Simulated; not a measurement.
**What each rung costs, and what it gives**

Saddle point of C3H6F2, singlet (C₃H₅F (C=C(C)F) + HF → C₃H₅F (C=C(C)F) + HF; bonds formed: H1–F7, C5–H6; bonds broken: H1–C2, H6–F7), PBE0-D4/def2-TZVP structure:

| atom | x (Å) | y (Å) | z (Å) |
| --- | --- | --- | --- |
| H1 | -1.1244 | -0.6594 | -0.1348 |
| C2 | -0.0802 | -1.0503 | -0.7040 |
| C3 | 0.5056 | 0.2171 | -0.5282 |
| F4 | 0.6135 | 0.9775 | -1.5898 |
| C5 | 0.5975 | 0.8494 | 0.7257 |
| H6 | -0.6349 | 0.7128 | 0.8977 |
| F7 | -1.8586 | 0.0621 | 0.7987 |
| H8 | -0.1992 | -1.3904 | -1.7262 |
| H9 | 0.2470 | -1.8072 | 0.0047 |
| H10 | 0.9639 | 1.8695 | 0.7269 |
| H11 | 0.9697 | 0.2187 | 1.5292 |

Barriers are electronic and count from the start structure reached by relaxing down the imaginary mode.

Computed with an electronic-structure code (basis: as named in each row); correlated methods freeze the cores. B3LYP uses VWN-RPA correlation. Extrapolation: Hartree–Fock as exp(−7.88 √X), correlation as X^−2.97.

Times are rough, for one single point on 4 threads of a shared host (Oxide Virtual Turin-like).

The estimate by CCSD(T) at an estimated basis limit (MP2 extrapolated from triple and quadruple zeta, plus CCSD(T) − MP2 in triple zeta) is 51.18 kcal/mol.

| method | basis | time (s) | barrier (kcal/mol) | method less estimate |
| --- | --- | --- | --- | --- |
| HF | STO-3G | under 1 | 87.87 | 36.69 |
| PBE-D4 | STO-3G | under 1 | 17.56 | -33.62 |
| SPW92 | def2-SVP | under 1 | 21.96 | -29.22 |
| B3LYP-D4 | 6-31G | under 1 | 36.65 | -14.53 |
| PBE-D4 | def2-SVP | under 1 | 30.79 | -20.39 |
| PBE0-D4 | def2-SVP | under 1 | 38.97 | -12.21 |
| SPW92 | def2-TZVPP | under 1 | 27.90 | -23.28 |
| PBE-D4 | def2-TZVPP | 1 | 36.54 | -14.64 |
| BLYP-D4 | def2-TZVPP | 1 | 40.22 | -10.96 |
| wB97M-V | def2-SVP | 1 | 42.24 | -8.94 |
| BHLYP-D4 | def2-TZVPP | 1 | 51.88 | 0.70 |
| B3LYP-D4 | def2-TZVPP | 1 | 45.04 | -6.14 |
| PBE0-D4 | def2-TZVPP | 2 | 43.22 | -7.96 |
| r2SCAN-D4 | def2-TZVPP | 2 | 39.41 | -11.77 |
| CAM-B3LYP-D4 | def2-TZVPP | 2 | 45.68 | -5.50 |
| r2SCAN0-D4 | def2-TZVPP | 2 | 44.76 | -6.42 |
| B97M-V | def2-TZVPP | 3 | 43.77 | -7.41 |
| PBE-QIDH | def2-TZVPP | 3 | 48.03 | -3.15 |
| B2PLYP | def2-TZVPP | 4 | 47.28 | -3.90 |
| CCSD(T) | def2-SVP | 4 | 51.70 | 0.52 |
| RPA on PBE | def2-TZVPP | 4 | 49.96 | -1.22 |
| wB97X-V | def2-TZVPP | 4 | 46.64 | -4.54 |
| wB97M-V | def2-TZVPP | 4 | 46.97 | -4.21 |
| MP2 | def2-QZVPP | 15 | 50.13 | -1.05 |
| CCSD(T) | def2-TZVPP | 99 | 51.74 | 0.56 |

All methods are single points on the PBE0-D4 structures.

T1 diagnostic: at most 0.018.
